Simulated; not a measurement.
Diatomic SiO, closed-shell singlet (the spin of the measured ground state).

The constants come from a fifth-degree fit in 1/R (seven points, main isotopes). Runs in def2 and cc sets follow the lowest solution found near the PBE0 minimum. The singlet is held restricted. HF and MP2 rows in def2 and cc sets belong to the determinant that coupled cluster picked by its CCSD energy.

Programs: an electronic-structure code.

Energies at HF/aug-cc-pV(Q+d)Z:

```
R (Å)       E (hartree)
--------  -------------
1.402627  -363.84571729
1.440332  -363.85239033
1.475021  -363.85432226
1.514234  -363.85254750
1.553447  -363.84737387
1.598693  -363.83807980
1.651480  -363.82382617
```

With a reduced mass of 10.1767 u, find the minimum, the force constant and the constants.

A fifth-degree polynomial in 1/R puts the minimum at r_e = 1.4768 Å with force constant 1190 N/m. Then ω_e = (1/2πc)√(k/μ) = 1406 cm⁻¹ and B_e = h/(8π²cμr_e²) = 0.7595 cm⁻¹; the cubic and quartic terms give α_e = 0.0043 and ω_e x_e = 5.0 cm⁻¹.
